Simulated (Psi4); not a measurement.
**PBE/cc-pVQZ-F12 (density fitting, sweep point 3) run of PH3S (SMILES [PH3]=S)**

What is the vertical ionisation energy of PH3S at PBE/cc-pVQZ-F12 (density fitting, sweep point 3)? 

The results are computed with Psi4 1.11.

### Step 1. The structure to begin with

PH3S has 5 atoms, charge 0, and is taken as a singlet. SMILES: `[PH3]=S`. Geometry: relaxed at GFN2-xTB.

Bond lengths: P1–S2 1.914 Å, P1–H3 1.394 Å, P1–H4 1.394 Å, P1–H5 1.394 Å. Angles: S2–P1–H3 118.2°, S2–P1–H4 118.2°, S2–P1–H5 118.2°, H3–P1–H4 99.6°, H3–P1–H5 99.4°, H4–P1–H5 99.4°.

### Step 2. The energy at PBE/cc-pVQZ-F12 (density fitting, sweep point 3)

h3ps.dat reads:

```
memory 1.6 GB

molecule geom {
  0 1
  P      0.01496663    -0.01247219     0.01447530
  S      2.38424855    -1.77849684     2.09997705
  H     -2.20500803     0.87292119     1.12351777
  H     -1.00622247    -1.27855090    -2.05827080
  H      0.81203421     2.19657985    -1.17969933
  units au
  symmetry c1
}

set {
  basis cc-pVQZ-F12
  puream true
  scf_type df
  dft_radial_points 99
  dft_spherical_points 590
}

e, wfn = energy('pbe', return_wfn=True)
```

On the command line:

```sh
$ psi4 h3ps.dat h3ps.out -n 1
```

h3ps.out:

```text
[...]
  Running in c1 symmetry.
[...]
  Nuclear repulsion =   93.089271445823286
[...]
  Multiplicity = 1
[...]
  Nalpha       = 17
  Nbeta        = 17
[...]
    Number of basis functions: 294
[...]
   @DF-RKS iter   1:  -740.91719876790512    5.84665e-02   2.30158e-03 ADIIS/DIIS
[...]
   @DF-RKS iter   8:  -741.05941358208395   -6.67607e-08   6.29276e-07 DIIS
[...]
    Orbital Energies [Eh]
    ---------------------
    Doubly Occupied:
       1A    -88.004231     2A    -76.357179     3A     -7.641287
       4A     -6.369725     5A     -5.663658     6A     -5.655781
       7A     -5.655780     8A     -4.585389     9A     -4.585386
      10A     -4.584106    11A     -0.699922    12A     -0.565204
      13A     -0.401393    14A     -0.401152    15A     -0.343009
      16A     -0.217785    17A     -0.217761
[...]
  @DF-RKS Final Energy:  -741.05941358208395
   => Energetics <=
    Nuclear Repulsion Energy =             93.0892714458232859
    One-Electron Energy =               -1209.1751939787677657
    Two-Electron Energy =                 424.7899520189401983
    DFT Exchange-Correlation Energy =     -49.7634430680795887
    Empirical Dispersion Energy =           0.0000000000000000
    VV10 Nonlocal Energy =                  0.0000000000000000
    Total Energy =                       -741.0594135820839483
[...]
 Multipole Moments:
 ------------------------------------------------------------------------------------
     Multipole            Electronic (a.u.)      Nuclear  (a.u.)        Total (a.u.)
 ------------------------------------------------------------------------------------
 L = 1.  Multiply by 2.5417464519 to convert [e a0] to [Debye]
 Dipole X            :          1.4540529           -2.3073834           -0.8533305
 Dipole Y            :         -1.0872616            1.7230471            0.6357855
 Dipole Z            :          1.2832303           -2.0341519           -0.7509216
 Magnitude           :                                                    1.3024129
[...]
```

It took 37 s on 1 thread of Intel Xeon Platinum 8488C (Sapphire Rapids), shared host; peak memory 1.5 GiB.

### Step 3. The doublet cation at the same level

input.inp reads:

```
memory 1600 mb

molecule molecule1 {
  1 2
  P      0.01496663    -0.01247219     0.01447530
  S      2.38424855    -1.77849684     2.09997705
  H     -2.20500803     0.87292119     1.12351777
  H     -1.00622247    -1.27855090    -2.05827080
  H      0.81203421     2.19657985    -1.17969933
  units au
  symmetry c1
}

set {
  basis cc-pVQZ-F12
  reference uks
  puream true
  scf_type df
  dft_radial_points 99
  dft_spherical_points 590
  maxiter 150
}

e_tot, wfn = energy('pbe', return_wfn=True)
```

On the command line:

```sh
$ psi4 input.inp input.out -n 1
```

input.out:

```text
[...]
  Running in c1 symmetry.
[...]
  Nuclear repulsion =   93.089271445823286
[...]
  Multiplicity = 2
[...]
  Nalpha       = 17
  Nbeta        = 16
[...]
    Number of basis functions: 294
[...]
   @DF-UKS iter   1:  -740.65808433259213    3.17581e-01   1.82878e-03 ADIIS/DIIS
[...]
   @DF-UKS iter   8:  -740.71557433023258   -9.67312e-08   8.38022e-07 DIIS
[...]
   @S^2 Observed:                7.539790728E-01
[...]
    Orbital Energies [Eh]
    ---------------------
    Alpha Occupied:
       1A    -88.330035     2A    -76.597581     3A     -7.963792
       4A     -6.614259     5A     -5.990331     6A     -5.982642
       7A     -5.973285     8A     -4.829783     9A     -4.829189
      10A     -4.828312    11A     -0.985480    12A     -0.828473
      13A     -0.646742    14A     -0.632653    15A     -0.619452
      16A     -0.530702    17A     -0.491895
    Alpha Virtual:
      18A     -0.275590    19A     -0.253607    20A     -0.242323
      21A     -0.216552    22A     -0.147924    23A     -0.143951
      24A     -0.134755    25A     -0.115507    26A     -0.114846
[...]
  @DF-UKS Final Energy:  -740.71557433023258
   => Energetics <=
    Nuclear Repulsion Energy =             93.0892714458232859
    One-Electron Energy =               -1199.8570733489143549
    Two-Electron Energy =                 415.5359452066478525
    DFT Exchange-Correlation Energy =     -49.4837176337892828
    Empirical Dispersion Energy =           0.0000000000000000
    VV10 Nonlocal Energy =                  0.0000000000000000
    Total Energy =                       -740.7155743302325845
[...]
 Multipole Moments:
 ------------------------------------------------------------------------------------
     Multipole            Electronic (a.u.)      Nuclear  (a.u.)        Total (a.u.)
 ------------------------------------------------------------------------------------
 L = 1.  Multiply by 2.5417464519 to convert [e a0] to [Debye]
 Dipole X            :          1.6482841           -2.3073834           -0.6590993
 Dipole Y            :         -1.1821656            1.7230471            0.5408815
 Dipole Z            :          1.3973490           -2.0341519           -0.6368030
 Magnitude           :                                                    1.0641817
[...]
```

It took 56 s on 1 thread of Intel Xeon Platinum 8488C (Sapphire Rapids), shared host; peak memory 1.5 GiB.

### Step 4. Summary of results

At PBE/cc-pVQZ-F12 (density fitting, sweep point 3):

| quantity | value |
| --- | --- |
| singlet PH3S: total energy | -741.05941 Eh |
| singlet PH3S: dipole moment | 3.31 D |
| singlet PH3S: HOMO energy | -5.93 eV |
| singlet PH3S: LUMO energy | -1.29 eV |
| singlet PH3S: HOMO–LUMO gap | 4.64 eV |
| doublet cation: total energy | -740.71557 Eh |
| doublet cation: HOMO energy (highest over α and β) | -13.09 eV |
| doublet cation: LUMO energy (lowest over α and β) | -12.76 eV |
| doublet cation: ⟨S²⟩ | 0.754 |
| vertical ionisation energy (to the doublet cation) | 9.356 eV |

In words: Removing an electron at fixed nuclei costs 9.36 eV (903 kJ/mol). The negative HOMO energy of the first species, 5.93 eV, lies 3.43 eV below that difference.
